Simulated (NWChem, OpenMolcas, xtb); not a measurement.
# A ladder of methods for BNH3S (SMILES N[B]S)

The species is BNH3S (6 atoms), meant as a doublet with charge 0. As SMILES, `N[B]S`. Geometry: relaxed at PBE0-D4/def2-TZVP. This is a higher conformer, about 7 kJ/mol above the lowest found by a separate search.

```csv
atom,x (Å),y (Å),z (Å)
N,-0.6212,0.0830,-0.7567
B,-0.5384,-0.4455,0.5157
S,0.7811,-0.4752,1.7092
H,-1.4542,0.0160,-1.3156
H,0.1355,0.5692,-1.2166
H,1.7392,0.1885,1.0178
```

Each level gives the dipole moment (D). The values are calculated.

| level | kind | program | value (D) | CPU time |
| --- | --- | --- | --- | --- |
| GFN2-xTB | semi-empirical | xtb | 3.84 | – |
| GFN0-xTB | semi-empirical | xtb | 3.11 | – |
| GFN1-xTB | semi-empirical | xtb | 3.08 | – |
| UHF/STO-3G | Hartree–Fock | NWChem | 2.19 | 1.4 s |
| UHF/3-21G | Hartree–Fock | NWChem | 3.88 | 2.2 s |
| UHF/aug-cc-pVDZ | Hartree–Fock | NWChem | 2.88 | 58 s |
| UHF/aug-cc-pVDZ (RICD fitting) | Hartree–Fock | OpenMolcas | 2.88 | – |
| UGAM/MINI (density fitting with weigend coulomb fitting) | GGA | NWChem | 3.64 | 2 s |
| U-revPBE/6-31G** (spherical functions) | GGA | NWChem | 3.23 | 3.9 s |
| UB3PW91/LANL2DZ (density fitting with weigend coulomb fitting, core potential) | global hybrid | NWChem | 3.79 | 2.5 s |

The values span 2.19 to 3.88 D. Sets without polarisation functions give poor dipoles. Times are those of the runs behind each value, whatever else they computed, on shared processors of several kinds: orders of magnitude only.

Hardware used for the timed runs behind this: one thread of various AMD EPYC, Arm Neoverse and Intel Xeon processors. The hosts were shared with other jobs.
